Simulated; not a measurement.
Input file:

```yaml
crystal:
  periodic: [false, false, false]
  atoms:
    - {symbol: C, position_ang: [0.000000, 0.201284, 2.951795]}
    - {symbol: Si, position_ang: [0.000000, -0.185302, 1.258644]}
    - {symbol: Ge, position_ang: [0.000000, 0.021187, -0.979275]}
    - {symbol: H, position_ang: [0.000000, 1.237918, 0.329124]}
basis:
  gaussian: {orbitals: STO-3G, fitting: {mean_field: def2-universal-jkfit}}
magnetization: {spin_polarized: false, initial_magnetization: 5}
correlation: {method: fic_mrcisd_q, electrons: all, active_space: {window: {electrons: 2, orbitals: 200}}}
```

```sh
$ dft run in.yaml --threads 1 --pin off --events-out ev --progress --plain --max-ram 2393MiB
```

**Question.** One thing in this input was set wrong on purpose, beside settings that are merely unusual. What is the gravest fault, and what does the program do?

**Answer.** Impossible active window. How the run ends: stopped by an error.
```
487 factors; integrals over basis functions are off by at most 1.6e-2 eV
mean field evaluation 1: about -64623.1087 eV, gradient 1.1e1 eV
mean field evaluation 2: about -64624.3104 eV, gradient 5.4e0 eV
mean field evaluation 4: about -64625.1222 eV, gradient 2.3e0 eV
mean field evaluation 8: about -64625.4195 eV, gradient 1.3e-2 eV
mean field evaluation 16: about -64626.0776 eV, gradient 4.9e-2 eV
mean field evaluation 32: about -64625.4195 eV, gradient 2.2e-6 eV
mean field evaluation 64: about -64625.3847 eV, gradient 9.0e-1 eV
mean field -64626.07774147 eV, -2374.9645518703 hartree, gradient 2.8e-6 eV, S^2 8.750000; 8 other end points of the search recorded, 0 dependent functions left out
reference -64626.07774147 eV, -2374.9645518703 hartree; 29, 24 occupied and 4, 9 virtual orbitals, 487 factors
Error: 2 electrons in 200 orbitals form no window around the highest filled level of the reference
```

Time and hardware: the run behind this (4 atoms in its input) lasted 1.8 s of wall time on one thread of Arm Neoverse V1. The host was shared, so the time is rough. The program was a development build.
